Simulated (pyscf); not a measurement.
•H₂C–CH(CH₃)–Cl → H₃C–C•(CH₃)–Cl, a hydrogen shift (doublet surface; C–H broken, C–H formed). Optimised with ωB97X-D3(BJ)/def2-SVP in PySCF. Energies in eV from the reactant's lowest minimum found.

GFN2-xTB: tblite. Open shells are spin-unrestricted. 

Quick GFN2-xTB single points give ΔE‡ = 1.84 eV and ΔE = -0.40 eV. What does ωB97M-D3(BJ)/def2-TZVP give, and how far is the quick result from it?

ωB97M-D3(BJ)/def2-TZVP gives ΔE‡ = 1.78 eV and ΔE = -0.27 eV. GFN2-xTB lies 0.06 eV over it in the barrier and 0.13 eV under it in the reaction energy, so on this step the two levels agree to about 0.13 eV. ωB97M-D3(BJ)/def2-TZVP has limits of its own. The same reactants have a lower exit, to H₂C=CH–CH₃ + Cl• (no saddle counted: cutting one bond, which may have a small barrier of its own, costs +0.86 eV at ωB97M-D3(BJ), against +1.78 eV here). This is the saddle that the search found; another between the same sides may lie lower.
